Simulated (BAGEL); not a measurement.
**H4MgN2 (SMILES [NH2][Mg][NH2]) at B3LYP/6-31G(d) (density fitting with qzvpp-jkfit, spherical functions)**

What is the energy change on altering one bond length of H4MgN2 at B3LYP/6-31G* (density fitting with qzvpp-jkfit, spherical functions)? 

Program for the calculation: BAGEL 1.2.2.

### Step 1. The structure to begin with

H4MgN2: 7 atoms, total charge 0, spin state singlet. SMILES: `[NH2][Mg][NH2]`. The coordinates come from a PBE0-D4/def2-TZVP relaxation.

Bond lengths: N1–Mg2 1.886 Å, Mg2–N3 1.886 Å, N1–H4 1.009 Å, N1–H5 1.009 Å, N3–H6 1.009 Å, N3–H7 1.009 Å. Angles: N1–Mg2–N3 180.0°, Mg2–N1–H4 126.5°, Mg2–N1–H5 126.5°, Mg2–N3–H6 126.5°, Mg2–N3–H7 126.5°, H4–N1–H5 107.1°, H6–N3–H7 107.1°.

### Step 2. The energy at B3LYP/6-31G(d) (density fitting with qzvpp-jkfit, spherical functions)

job.json reads:

```json
{ "bagel" : [

{
  "title" : "molecule",
  "basis" : "6-31gs.json",
  "df_basis" : "qzvpp-jkfit",
  "angstrom" : true,
  "geometry" : [
    { "atom" : "N", "xyz" : [   -1.567200,   -0.033600,   -1.042200 ] },
    { "atom" : "Mg", "xyz" : [    0.008800,   -0.009600,   -0.006700 ] },
    { "atom" : "N", "xyz" : [    1.584700,    0.014200,    1.029100 ] },
    { "atom" : "H", "xyz" : [   -2.312000,   -0.711700,   -0.984600 ] },
    { "atom" : "H", "xyz" : [   -1.824400,    0.629300,   -1.757900 ] },
    { "atom" : "H", "xyz" : [    2.457500,   -0.438600,    0.803100 ] },
    { "atom" : "H", "xyz" : [    1.713700,    0.482100,    1.913500 ] }
  ]
},
{
  "title" : "ks",
  "xc_func" : "b3lyp"
},
{
  "title" : "print",
  "file" : "orbitals.molden",
  "orbitals" : true
}

]}
```

The basis set 6-31G* is read from a file made from the Basis Set Exchange's data (not shown).

Command:

```console
$ BAGEL_NUM_THREADS=1 BAGEL job.json > job.out
```

The log of the run:

```text
* using 1 threads per process

  ===============================================================
  ===============================================================

  *** Geometry ***

  { "atom" : "N", "xyz" : [     -2.961579,     -0.063495,     -1.969473 ] },
  { "atom" : "Mg", "xyz" : [      0.016630,     -0.018141,     -0.012661 ] },
  { "atom" : "N", "xyz" : [      2.994649,      0.026834,      1.944717 ] },
  { "atom" : "H", "xyz" : [     -4.369047,     -1.344918,     -1.860624 ] },
  { "atom" : "H", "xyz" : [     -3.447616,      1.189205,     -3.321950 ] },
  { "atom" : "H", "xyz" : [      4.644002,     -0.828834,      1.517639 ] },
  { "atom" : "H", "xyz" : [      3.238424,      0.911037,      3.615991 ] },

  Number of auxiliary basis functions:      338

  Since a DF basis is specified, we compute 2- and 3-index integrals:
    o Being stored without compression. Storage requirement is 0.008 GB

  Number of basis functions:       54
  Number of electrons      :       30

    * METHOD: MOLECULE                             0.09

  *** Kohn-Sham DFT ***

    * Removing 10914 points whose weight is below 1.00e-10
    * Grid points: 93428

  === Nuclear Repulsion ===
    82.8153583045

       - DIIS with orbital gradients will be used.

  === KS iteration (b3lyp / 6-31gs.json) ===
      0       -298.21224906          0.14277249           0.21
      1       -298.31332935          0.13539731           0.20
      2       -303.23224644          0.14652081           0.20
      3       -311.49184267          0.04835056           0.24
      4       -311.74539855          0.03617840           0.23
      5       -311.98230000          0.01242115           0.19
      6       -312.01235395          0.00075887           0.19
      7       -312.01245321          0.00009846           0.20
      8       -312.01245479          0.00003274           0.19
      9       -312.01245497          0.00001539           0.20
     10       -312.01245502          0.00000149           0.20
     11       -312.01245502          0.00000007           0.24
     12       -312.01245502          0.00000001           0.22
    * SCF iteration converged.

    * Permanent dipole moment:
           (    0.000021,    -0.000145,     0.000126) a.u.

    * METHOD: KS                                   3.13

    * METHOD: PRINT                                0.01

  ===============================================================
```

It took 3.6 s on 1 thread of AMD EPYC 7B13 (Zen 3), shared host; peak memory 0.26 GiB.

### Step 3. The distorted shape, same level

dft.json reads:

```json
{ "bagel" : [

{
  "title" : "molecule",
  "basis" : "6-31gs.json",
  "df_basis" : "qzvpp-jkfit",
  "angstrom" : true,
  "geometry" : [
    { "atom" : "N", "xyz" : [   -2.827986,   -0.052800,   -1.870591 ] },
    { "atom" : "Mg", "xyz" : [    0.008800,   -0.009600,   -0.006700 ] },
    { "atom" : "N", "xyz" : [    1.584700,    0.014200,    1.029100 ] },
    { "atom" : "H", "xyz" : [   -3.572786,   -0.730900,   -1.812991 ] },
    { "atom" : "H", "xyz" : [   -3.085186,    0.610100,   -2.586291 ] },
    { "atom" : "H", "xyz" : [    2.457500,   -0.438600,    0.803100 ] },
    { "atom" : "H", "xyz" : [    1.713700,    0.482100,    1.913500 ] }
  ]
},
{
  "title" : "ks",
  "xc_func" : "b3lyp"
},
{
  "title" : "print",
  "file" : "orbitals.molden",
  "orbitals" : true
}

]}
```

The basis set 6-31G* is read from a file made from the Basis Set Exchange's data (not shown).

Command:

```console
$ BAGEL_NUM_THREADS=1 BAGEL dft.json > dft.out
```

The log of the run:

```text
* using 1 threads per process

  ===============================================================
  ===============================================================

  *** Geometry ***

  { "atom" : "N", "xyz" : [     -5.344119,     -0.099778,     -3.534905 ] },
  { "atom" : "Mg", "xyz" : [      0.016630,     -0.018141,     -0.012661 ] },
  { "atom" : "N", "xyz" : [      2.994649,      0.026834,      1.944717 ] },
  { "atom" : "H", "xyz" : [     -6.751587,     -1.381201,     -3.426056 ] },
  { "atom" : "H", "xyz" : [     -5.830157,      1.152922,     -4.887382 ] },
  { "atom" : "H", "xyz" : [      4.644002,     -0.828834,      1.517639 ] },
  { "atom" : "H", "xyz" : [      3.238424,      0.911037,      3.615991 ] },

  Number of auxiliary basis functions:      338

  Since a DF basis is specified, we compute 2- and 3-index integrals:
    o Being stored without compression. Storage requirement is 0.008 GB

  Number of basis functions:       54
  Number of electrons      :       30

    * METHOD: MOLECULE                             0.09

  *** Kohn-Sham DFT ***

    * Removing 9879 points whose weight is below 1.00e-10
    * Grid points: 94463

  === Nuclear Repulsion ===
    67.7044880504

       - DIIS with orbital gradients will be used.

  === KS iteration (b3lyp / 6-31gs.json) ===
      0       -297.99875836          0.13446792           0.21
      1       -298.25303495          0.12495546           0.20
      2       -302.96108927          0.14060394           0.20
      3       -311.07948413          0.05192463           0.21
      4       -311.53571020          0.03744216           0.24
      5       -311.64416053          0.02993988           0.20
      6       -311.77636214          0.02048654           0.21
      7       -311.84762120          0.00743567           0.20
      8       -311.85995017          0.00313076           0.20
      9       -311.86283671          0.00106755           0.20
     10       -311.86320758          0.00003688           0.26
     11       -311.86321105          0.00004096           0.22
     12       -311.86320671          0.00002510           0.21
     13       -311.86320568          0.00001315           0.21
     14       -311.86320573          0.00000484           0.21
     15       -311.86320573          0.00000539           0.22
     16       -311.86320574          0.00000044           0.19
     17       -311.86320574          0.00000038           0.19
     18       -311.86320574          0.00000012           0.19
     19       -311.86320574          0.00000011           0.19
     20       -311.86320574          0.00000009           0.19
     21       -311.86320574          0.00000002           0.19
     22       -311.86320574          0.00000001           0.19
    * SCF iteration converged.

    * Permanent dipole moment:
           (   -1.440417,    -0.022211,    -0.946662) a.u.

    * METHOD: KS                                   5.13

    * METHOD: PRINT                                0.01

  ===============================================================
```

Wall time 5.7 s (1 thread of AMD EPYC 7B13 (Zen 3), shared host); peak memory 0.26 GiB.

### Step 4. Summary of results

Level: B3LYP/6-31G* (density fitting with qzvpp-jkfit, spherical functions).

| quantity | value |
| --- | --- |
| first shape: total energy | -312.01246 Eh |
| first shape: dipole moment | 0.00 D |
| first shape: HOMO energy | -5.56 eV |
| first shape: LUMO energy | -0.76 eV |
| first shape: HOMO–LUMO gap | 4.79 eV |
| distorted shape: total energy | -311.86321 Eh |
| distorted shape: dipole moment | 4.38 D |
| distorted shape: HOMO energy | -3.52 eV |
| distorted shape: LUMO energy | -3.10 eV |
| distorted shape: HOMO–LUMO gap | 0.42 eV |
| energy change with the N1–Mg2 bond stretched from 1.886 to 3.395 Å | 4.061 eV |

What this shows: One bond (distorted shape) is far stretched, which a spin-restricted single reference describes badly; a broken-symmetry solution may lie lower. With the N1–Mg2 bond stretched from 1.886 to 3.395 Å the energy rises by 4.06 eV (94 kcal/mol). The first shape isn't relaxed at this level, so the change isn't measured from a minimum. A restricted reference can't describe the breaking bond well at this length.
